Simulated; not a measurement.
System: 2H WSe2. Method: HSE06-D3(BJ) (PAW).

Rigid layers of the crystal as relaxed at this level are moved apart or together:

| run | k mesh | layer repeat (Å) | energy against free layers (meV/Å²) | gap on the mesh (eV) |
|---|---|---|---|---|
| 1 | 12×12×4 | 6.28 | -57.71 | 1.274 |
| 2 | 12×12×4 | 6.48 | -55.84 | 1.482 |
| 3 | 12×12×4 | 6.88 | -47.31 | 1.789 |
| 4 | 12×12×4 | 7.48 | -33.06 | 1.956 |
| 5 | 12×12×2 | 9.48 | -8.59 | 2.187 |

The lowest energy of these points lies at the shortest layer repeat, 6.28 Å, so they do not bracket the minimum.

Spin–orbit coupling is not included.

The program is a code for electronic structure.
